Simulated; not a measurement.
Input file for the program: R-RI-MP2/aug-cc-pVTZ on CH3F (SMILES CF) with ghost functions, monomers drawn apart or pushed together. Files ending in .json are basis or fitting sets from the Basis Set Exchange.

Input:
```yaml
crystal:
  periodic: [false, false, false]
  atoms:
    - {symbol: C, position_ang: [0.65111458, 0.29137653, 3.92412371]}
    - {symbol: F, position_ang: [-0.64259125, 0.67502788, 3.56351339]}
    - {symbol: H, position_ang: [0.58645375, -0.61599969, 4.52548797]}
    - {symbol: H, position_ang: [1.22298143, 0.10944580, 3.01556477]}
    - {symbol: H, position_ang: [1.10003618, 1.09727342, 4.50562954]}
basis:
  gaussian:
    orbitals: aug-cc-pVTZ
    fitting: {mean_field: def2-universal-JKFIT, correlation: aug-cc-pVTZ-RIFIT.json}
    ghost_atoms:
      - {symbol: C, position_ang: [-0.23193803, 0.52333371, 0.46189493]}
      - {symbol: F, position_ang: [1.06119503, 0.13771344, 0.82245860]}
      - {symbol: H, position_ang: [-0.80462488, 0.70245050, 1.37047248]}
      - {symbol: H, position_ang: [-0.16614723, 1.43274568, -0.13618579]}
      - {symbol: H, position_ang: [-0.68070591, -0.28023883, -0.12286077]}
magnetization: {spin_polarized: false}
correlation: {method: mp2, electrons: outside_noble_gas}
scf: {lower_state_search: off}
```

The head of its log:

```
WARN dft: RAYON_NUM_THREADS=2 ignored (pool sized by the plan → 2); use --threads N
Functional definition: HF
these checks for a lower state are left out or cut short: stability, starts, cluster_reference, orbital_swaps, neighbouring_geometries, increment
integrals: 0.34 GiB planned
412 factors; integrals over basis functions are off by at most 9.2e-1 eV
mean field: 0.59 GiB planned
mean field evaluation 1: about -3784.0562 eV, gradient 2.2e1 eV
mean field evaluation 2: about -3784.8510 eV, gradient 1.1e1 eV
mean field evaluation 4: about -3785.0215 eV, gradient 4.0e-1 eV
mean field -3785.02208110 eV, -139.0969959004 hartree, gradient 1.3e-6 eV, S^2 0.000000; 0 other end points of the search recorded, 0 dependent functions left out
2 core orbitals not correlated
700 factors; their error is unknown
reference -3785.02208110 eV, -139.0969959004 hartree; 7, 7 occupied and 313, 313 virtual orbitals, 700 factors
```

Question: Give the final energy of this run.

Answer: -139.5419 hartree.
